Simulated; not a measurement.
Input (PBE/def2-TZVPD):

Input:
```yaml
crystal:
  periodic: [false, false, false]
  atoms:
    - {symbol: C, position_ang: [0.61723220, 1.81496136, -0.01180263]}
    - {symbol: C, position_ang: [0.63017707, 0.50244316, -0.00264856]}
    - {symbol: C, position_ang: [-0.56023880, -0.34796635, 0.00166745]}
    - {symbol: C, position_ang: [-0.51540923, -1.68016968, 0.01100151]}
    - {symbol: H, position_ang: [-0.10835360, 2.61332352, -0.01833770]}
    - {symbol: H, position_ang: [1.58697970, -0.01948594, 0.00227373]}
    - {symbol: H, position_ang: [-1.51868680, 0.16047769, -0.00316319]}
    - {symbol: H, position_ang: [0.42761727, -2.21403873, 0.01598836]}
    - {symbol: H, position_ang: [-1.41812403, -2.27588747, 0.01393218]}
basis:
  gaussian:
    orbitals: def2-TZVPD
hamiltonian:
  xc: {name: PBE}
magnetization: {spin_polarized: true, initial_magnetization: 1}
output: {forces: true}
```

Output:

```
Functional definition: PBE
integrals: 0.07 GiB planned
951 factors; their error is unknown
mean field: 0.95 GiB planned
mean field evaluation 1: about -4210.3514 eV, gradient 4.8e1 eV
mean field evaluation 2: about -4189.1243 eV, gradient 7.6e1 eV
mean field evaluation 4: about -4221.2437 eV, gradient 1.0e1 eV
mean field evaluation 8: about -4221.7812 eV, gradient 1.4e-1 eV
mean field evaluation 16: about -4221.7402 eV, gradient 5.6e-3 eV
mean field -4221.74015187 eV, -155.1460889829 hartree, gradient 8.2e-5 eV, S^2 0.761477; 0 other end points of the search recorded, 0 dependent functions left out
the calculation of the forces begins
reference -4221.74019771 eV, -155.1460906676 hartree; 15, 14 occupied and 178, 179 virtual orbitals, 951 factors
Total energy: -4221.74019771 eV, -155.1460906676 hartree
Atom 0 at     0.617232     1.814961    -0.011803 Å, force     0.170129     0.302607    -0.001877 eV/Å
Atom 1 at     0.630177     0.502443    -0.002649 Å, force    -0.197799    -0.292083     0.001767 eV/Å
Atom 2 at    -0.560239    -0.347966     0.001667 Å, force     0.185064     0.352607    -0.002205 eV/Å
Atom 3 at    -0.515409    -1.680170     0.011002 Å, force     0.013010    -0.271958     0.001911 eV/Å
Atom 4 at    -0.108354     2.613324    -0.018338 Å, force    -0.188353     0.250990    -0.002001 eV/Å
Atom 5 at     1.586980    -0.019486     0.002274 Å, force     0.279278    -0.173413     0.001583 eV/Å
Atom 6 at    -1.518687     0.160478    -0.003163 Å, force    -0.271093     0.160626    -0.001483 eV/Å
Atom 7 at     0.427617    -2.214039     0.015988 Å, force     0.269136    -0.156960     0.001455 eV/Å
Atom 8 at    -1.418124    -2.275887     0.013932 Å, force    -0.259372    -0.172416     0.000851 eV/Å
Dipole moment:    -0.134234    -0.080747     0.000381 e Å
```

It need not be the lowest isomer of its formula.
